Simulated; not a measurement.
We consider antifluorite Na2Se, described by r²SCAN0 (plane waves, PAW).

Settings: plane-wave cutoff 520 eV, 6×6×6 k mesh, Fermi–Dirac smearing 0.01 eV, scalar-relativistic PAW data made under PBE.

The direct gap at Γ against volume; x = 100 ln(V/26.009 Å³). One gap is withheld.

| V (Å³/atom) | x | gap (eV) |
|---|---|---|
| 24.476 | -6.07 | 4.172 |
| 25.120 | -3.48 | 4.081 |
| 26.009 | 0.00 | 3.964 |
| 26.408 | 1.52 | 3.914 |
| 27.052 | 3.93 | ? |

Task: Fit a straight line to the rows shown, give the volume deformation potential and predict the withheld gap.

Result: Means of the 4 rows: x̄ = -2.008, ȳ = 4.0328 eV. Σ(x − x̄)(y − ȳ) = -1.1937 and Σ(x − x̄)² = 35.145, so the slope is -0.0340 eV per unit of x, and dE_g/d ln V = -3.4 eV. At x = 3.93: 4.0328 + (-0.0340) × (3.93 − (-2.008)) = 3.831 eV. The run gives 3.837 eV, 0.006 eV above the line, as the curve bends the same way over all rows.

Spin–orbit coupling is not included.

The program is a quantum-chemistry and plane-wave code.
